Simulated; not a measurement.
## Relative stability

Two relaxed structures of C$_{2}$H$_{3}$OS (charge +1), closed shell (PBE0-D4/def2-TZVP; forces vanish, vibrations not checked).

A:

```tsv
atom	x (Å)	y (Å)	z (Å)
C1	-0.7026	1.1566	0.7902
C2	0.0444	0.2732	0.2483
O3	0.8037	-0.5333	-0.2237
S4	0.3125	-1.7501	-1.4154
H5	-1.2207	0.9327	1.7218
H6	-0.8151	2.1339	0.3229
H7	1.5777	-2.2130	-1.4441
```

B:

C1  (-0.545, 0.758, 1.195)
C2  (-0.249, 0.295, 0.136)
O3  (0.105, -0.174, -1.051)
S4  (-0.023, -1.793, -1.207)
H5  (-0.814, 1.190, 2.134)
H6  (0.161, -1.812, -2.553)
H7  (1.263, -2.164, -0.943)
(Å)

Computed with an electronic-structure code (basis: def2-TZVPP); correlated methods freeze the cores. B3LYP uses VWN-RPA correlation.

Q: Which structure is lower at CCSD(T), and by how much? (An estimate is asked for; the value comes from the calculation.)

A: Computed: A, by 1.305 eV (electronic energy, against the other). By their contacts, A is C₂H₃OS ([CH2][C][O][SH]), total charge +1 and B is C₂H₃OS ([CH][C][O][SH2]), total charge +1.

All methods give the same order:

```tsv
method	E(B) − E(A) (eV)
PBE-D4	1.485
r2SCAN-D4	1.474
PBE0-D4	1.417
B3LYP-D4	1.477
wB97M-V	1.414
HF	1.488
MP2	1.107
CCSD	1.310
CCSD(T)	1.305
```

The T1 diagnostic stays at or below 0.020.

Labels in which every atom is bracketed show which atoms are joined, not bond orders.

For scale, one of the runs: CCSD(T)/def2-TZVPP, 177 basis functions, launched by `dft run in.yaml --threads 2 --pin off --events-out ev --progress --plain --max-ram 4352MiB`. Hardware: 2 CPU threads of a Oxide Virtual Turin-like, shared host. Wall time 35 s; peak host memory 1.6 GiB.
